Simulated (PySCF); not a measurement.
**[NH4]+ (ammonium) at B3LYP/def2-TZVP**

What is the vertical ionisation energy of [NH4]+ (ammonium) at B3LYP/def2-TZVP? The job is set up through a Python script.

The results are computed with PySCF 2.14.0.

## 1. The system as given

The species is [NH4]+ (5 atoms), meant as a singlet with charge +1. SMILES: `[NH4+]`. The shape is that of a GFN2-xTB optimisation.

Bond lengths: N1–H2 1.030 Å, N1–H3 1.029 Å, N1–H4 1.030 Å, N1–H5 1.030 Å. Angles: H2–N1–H3 109.5°, H2–N1–H4 109.4°, H2–N1–H5 109.5°, H3–N1–H4 109.5°, H3–N1–H5 109.4°, H4–N1–H5 109.5°.

## 2. A single-point energy at B3LYP/def2-TZVP

Contents of input.py:

```python
from pyscf import gto, dft

mol = gto.Mole()
mol.atom = [
    ('N', (0.000080, 0.000050, -0.000010)),
    ('H', (0.455870, -0.450720, 0.805650)),
    ('H', (-0.977900, 0.217540, 0.236550)),
    ('H', (0.024080, -0.637350, -0.808220)),
    ('H', (0.497880, 0.870480, -0.233970)),
]
mol.basis = 'def2-tzvp'
mol.charge = 1
mol.verbose = 3
mol.max_memory = 1860
mol.build()

ks = dft.RKS(mol)
ks.xc = 'b3lyp'
ks.conv_tol = 1e-10
ks.grids.level = 2
ks.kernel()
if not ks.converged:
    ks = ks.newton().run(ks.mo_coeff, ks.mo_occ)

etot = ks.e_tot
print('E(%s) = %.9f' % ('B3LYP', etot))
```

On the command line:

```
$ OMP_NUM_THREADS=1 python input.py
```

Log:

```text
converged SCF energy = -56.9237913708004
E(B3LYP) = -56.923791371
```

Wall time 1.4 s (1 thread of Arm Neoverse V1, shared host); peak memory 0.18 GiB.

## 3. Doublet [NH4]2+

Contents of mol.xyz:

```xyz
5
H4N
N      0.000080     0.000050    -0.000010
H      0.455870    -0.450720     0.805650
H     -0.977900     0.217540     0.236550
H      0.024080    -0.637350    -0.808220
H      0.497880     0.870480    -0.233970
```

Contents of input.py:

```python
from pyscf import gto, dft

mol = gto.M(
    atom='mol.xyz',
    max_memory=1860,
    verbose=4,
    spin=1,
    basis='def2-tzvp',
    charge=2,
)

mf = dft.UKS(mol)
mf.xc = 'b3lyp'
mf.conv_tol = 1e-10
mf.grids.level = 2
mf.kernel()
if not mf.converged:
    mf = mf.newton().run(mf.mo_coeff, mf.mo_occ)

etot = mf.e_tot
print('E = %.10f Eh' % etot)
```

On the command line:

```
$ OMP_NUM_THREADS=1 python input.py
```

Log:

```text
PySCF version 2.14.0

[INPUT] num. atoms = 5
[INPUT] num. electrons = 9
[INPUT] charge = 2
[INPUT] spin (= nelec alpha-beta = 2S) = 1
[INPUT] symmetry False subgroup None
[INPUT] Mole.unit = angstrom
[INPUT] Symbol           X                Y                Z      unit          X                Y                Z       unit  Magmom
[INPUT]  1 N      0.000080000000   0.000050000000  -0.000010000000 AA    0.000151178090   0.000094486306  -0.000018897261 Bohr   0.0
[INPUT]  2 H      0.455870000000  -0.450720000000   0.805650000000 AA    0.861469448405  -0.851737358864   1.522457852256 Bohr   0.0
[INPUT]  3 H     -0.977900000000   0.217540000000   0.236550000000 AA   -1.847963177212   0.411091021138   0.447014714766 Bohr   0.0
[INPUT]  4 H      0.024080000000  -0.637350000000  -0.808220000000 AA    0.045504605080  -1.204416945492  -1.527314448396 Bohr   0.0
[INPUT]  5 H      0.497880000000   0.870480000000  -0.233970000000 AA    0.940856842898   1.644968796911  -0.442139221364 Bohr   0.0

nuclear repulsion = 16.2800316866987
number of shells = 27
number of NR pGTOs = 78
number of NR cGTOs = 55
basis = def2-tzvp
ecp = {}

[... 33 lines left out ...]
WARN: beta  nocc = 4  HOMO -0.528608957835589 >= LUMO -0.528574557037034
[... 1 line left out ...]
WARN: HOMO -0.528574557037035 >= LUMO -0.528574557037034
[... 74 lines left out ...]
converged SCF energy = -55.9510776132944  <S^2> = 0.75186165  2S+1 = 2.0018608
E = -55.9510776133 Eh
```

Wall time 3.6 s (1 thread of Arm Neoverse V1, shared host); peak memory 0.19 GiB.

## 4. Results

Level: B3LYP/def2-TZVP.

| quantity | value |
| --- | --- |
| singlet [NH4]+: total energy | -56.92379 Eh |
| singlet [NH4]+: HOMO energy | -22.43 eV |
| singlet [NH4]+: LUMO energy | -6.36 eV |
| singlet [NH4]+: HOMO–LUMO gap | 16.07 eV |
| doublet [NH4]2+: total energy | -55.95108 Eh |
| doublet [NH4]2+: HOMO energy (highest over α and β) | -33.76 eV |
| doublet [NH4]2+: LUMO energy (lowest over α and β) | -30.51 eV |
| doublet [NH4]2+: ⟨S²⟩ | 0.752 |
| vertical ionisation energy (to the doublet dication) | 26.469 eV |

**Reading.** Removing an electron at fixed nuclei costs 26.47 eV (610 kcal/mol). −ε(HOMO) before ionisation, 22.43 eV, is 4.04 eV below this ionisation energy.
